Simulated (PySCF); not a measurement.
Gas-phase reaction: AlH3 + 3 C5H6 (cyclopentadiene) ⇌ AlH + 5 C3H4 (cyclic)

Method: PySCF energies (xtb for GFN2) plus ideal-gas RRHO corrections (1 bar). † marks an energy on the PBE0/def2-TZVP geometry and frequencies; other levels use their own. MP2 freezes the core. 6-31G* has spherical d functions here. All species are closed-shell singlets. B3LYP is the form with VWN-RPA correlation. AlH3: computed as isolated molecules; such fragments, hydroxides, amides, oligomers or adducts are transient or little studied in the gas. MP2 isn't extrapolated to the basis-set limit; its ΔH°(298 K) is 1134.3 kJ in def2-SVP and 1156.0 kJ in def2-TZVPP. The harmonic model lacks anharmonicity and excited electronic states, which grow with temperature; levels with a mode under 35 cm⁻¹ are left out. Warning, point group unlike the PBE0 one: C5H6 (cyclopentadiene) (GFN2-xTB).

| level | ΔE electronic, kJ | ΔH°(298 K), kJ | ΔS°(298 K), J/K | ΔG°(1200 K), kJ |
|---|---|---|---|---|
| B3LYP/6-31G* | 1126 | 1109 | 374 | 661 |
| B3LYP/def2-TZVP† | 1107 | 1091 | 373 | 645 |
| GFN2-xTB | 1324 | 1313 | 355 | 889 |
| HF/def2-TZVP† | 1128 | 1112 | 373 | 666 |
| MP2/def2-SVP† | 1150 | 1134 | 373 | 688 |
| MP2/def2-TZVPP† | 1172 | 1156 | 373 | 710 |
| PBE/def2-TZVP† | 1106 | 1090 | 373 | 644 |
| PBE0/def2-SVP† | 1151 | 1135 | 373 | 689 |
| PBE0/def2-TZVP | 1139 | 1122 | 373 | 676 |
| LDA/def2-TZVP† | 1226 | 1210 | 373 | 764 |
| ωB97X-V/def2-TZVP† | 1141 | 1125 | 373 | 679 |
ΔH° is lowest at PBE/def2-TZVP† and highest at GFN2-xTB. No reference value is set beside these.
